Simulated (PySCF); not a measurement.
**A small calculation by hand: entropy of an ideal gas**

B(F)3 cation (BF3), SMILES FB(F)F (connectivity only; charge and spin as stated), charge +1, multiplicity 2.

Geometry optimised at PBE-D3(BJ)/def2-TZVP. The spin state was assumed, not searched. The isomer is the one that the SMILES or the coordinates give; other isomers of the formula were not compared.

PBE-D3(BJ)/def2-TZVP (PySCF 2.14.0) gives the harmonic wavenumbers 263, 263, 543, 830, 1147, 1147 cm⁻¹ and the rotational temperatures 0.4838, 0.4838, 0.2419 K. The molar mass is 67.81 g/mol, the symmetry number 6, the spin multiplicity 2.

### Question
Work out the entropy at 298.15 K and 1 atm in the rigid-rotor, harmonic-oscillator model.

### Answer

Translation (Sackur–Tetrode at 1 atm): S = R[1.5 ln M + 2.5 ln T − 1.16487] = 161.3 J/(mol K).
Rotation: q = (√π/σ) T^1.5/√(θA θB θC) = 6390, S = R[ln q + 3/2] = 85.3 J/(mol K).
Vibration: with u = 1.4388 ν/T, each mode gives R[u/(e^u − 1) − ln(1 − e^−u)]:
| ν (cm⁻¹) | modes | u | S (J/(mol K)) |
|---|---|---|---|
| 263 | 2 | 1.27 | 13.74 |
| 543 | 1 | 2.62 | 2.34 |
| 830 | 1 | 4.01 | 0.77 |
| 1147 | 2 | 5.54 | 0.43 |
These are all the modes. Sum 17.3 J/(mol K).
Spin: R ln 2 = 5.8 J/(mol K).
Total 269.7 J/(mol K); the program's own thermochemistry gives 269.7. Translation makes up 60 % and vibration 6 %. Anharmonicity, hindered rotation and orbital degeneracy are left out.
